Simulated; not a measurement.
Consider the substitution at a C–N bond: `NC/N=C/S` + `N=CO` → `N=COCN` + `N=CS`.

Gas-phase electronic energies from the program, PBE0-D4/def2-TZVP geometries. CCSD(T)/CBS is the MP2 limit (def2-TZVPP, def2-QZVPP) plus CCSD(T) − MP2 in def2-TZVPP, frozen cores. This one scheme is used for every species. Functionals use def2-TZVPP. B3LYP here is the variant with VWN-RPA as its local correlation; programs differ in this. One conformer a species, not always the lowest.

`NC/N=C/S`:

Cartesian coordinates in Å:
```
N 1.483 1.299 0.740
C 0.280 0.536 0.930
N 0.213 -0.659 0.106
C -0.792 -0.798 -0.635
S -0.955 -2.205 -1.667
H 2.293 0.723 0.935
H 1.559 1.600 -0.224
H -0.585 1.193 0.752
H 0.240 0.214 1.975
H -1.620 -0.076 -0.688
H -2.116 -1.828 -2.224
```

`N=CO`:

```xyz
6

N     0.121   -1.012    0.193
C    -0.204    0.144   -0.184
O     0.429    1.237    0.250
H    -0.465   -1.719   -0.237
H    -1.001    0.415   -0.880
H     1.119    0.935    0.858
```

`N=COCN`:

Cartesian coordinates in Å:
```
N -1.263 0.533 1.848
C -0.350 1.175 1.260
O 0.386 0.864 0.185
C 0.131 -0.402 -0.443
N 0.995 -0.547 -1.548
H -1.463 -0.368 1.423
H -0.052 2.156 1.630
H -0.922 -0.419 -0.744
H 0.294 -1.185 0.306
H 0.554 -0.542 -2.450
H 1.691 -1.265 -1.466
```

`N=CS`:

Z-matrix (Å, degrees):
```
C
S 1 1.747
N 1 1.261 2 123.4
H 1 1.096 2 111.0 3 180.0
H 2 1.345 1 94.8 3 0.0
H 3 1.018 1 110.8 2 180.0
```

```
         level  ΔE (eV)
     r2SCAN-D4     0.37
      B3LYP-D4     0.37
       ωB97M-V     0.37
        B2PLYP     0.38
MP2/def2-TZVPP     0.43
 HF/def2-QZVPP     0.38
MP2/def2-QZVPP     0.44
CCSD/CBS(def2)     0.41
```

(1) What does CCSD(T)/CBS give? (An estimate is asked.)

Largest T1 diagnostic among the species: 0.014.

## Answers

(1) The calculation gave: +0.40 eV. The listed levels differ from it by -0.03, -0.03, -0.03, -0.02, 0.03, -0.02, 0.04, 0.01 eV.

CCSD(T)/CBS has its own doubt, a few kJ/mol and more with outer-core shells, so smaller differences from it don't rank the levels.

Wall times of runs on species here (6 to 11 atoms): PBE0-D4/def2-TZVPP single point (4 runs), 0.85 to 2.1 s each on 2 to 4 threads; B97M-V/def2-TZVPP single point (2 runs), 3.3 to 5.5 s each on 2 to 4 threads; MP2/def2-QZVPP single point (2 runs), 13 to 16 s each on 4 threads; CCSD(T)/def2-QZVPP single point (2 runs), 8 s to 9.2 min each on 2 threads, plus one NVIDIA H100 GPU for one of the runs. They ran on various AMD EPYC, Arm Neoverse and Intel Xeon processors (where recorded). Some hosts and some GPUs were shared, so the times are rough. The program was a development build.
